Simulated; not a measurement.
Reactions of `SC1COC1`.

Gas-phase electronic energies from the program, PBE0-D4/def2-TZVP geometries. CCSD(T)/CBS adds triple-zeta CCSD(T) − MP2 to the extrapolated MP2 energy (def2 sets, frozen cores). This one scheme is used for every species, atoms too. DFT in def2-TZVPP. No spin–orbit coupling; open shells (•) take unrestricted orbitals. Spin–orbit coupling would lower the free atoms: a little for C, O, S. Each species was taken in one conformer, which may not be the lowest.

```tsv
reaction	CCSD(T)/CBS(def2) (eV)
`SC1COC1` → 3 C• + 6 H• + O• + S•	43.58
`SC1COC1` → `C/C(S)=C/O`	-0.79
`SC1COC1` + H₂ → `C1COC1` + H₂S	?
`SC1COC1` + H₂O → `OC1COC1` + H₂S	0.33
```

**Question.** Fill in the missing values. (Estimate.)

**Answer.** The calculation gave: `SC1COC1` + H₂ → `C1COC1` + H₂S: -0.67 eV.

Largest T1 diagnostic: 0.012, for `C/C(S)=C/O`.

Wall-clock times of runs on species here: CCSD(T)/def2-TZVPP single point (7 runs), 0.1 s to 2.2 min each. They ran on 2 to 4 threads of Arm Neoverse V2 or Intel Xeon Platinum 8581C (where recorded). Some shared hosts; development build.
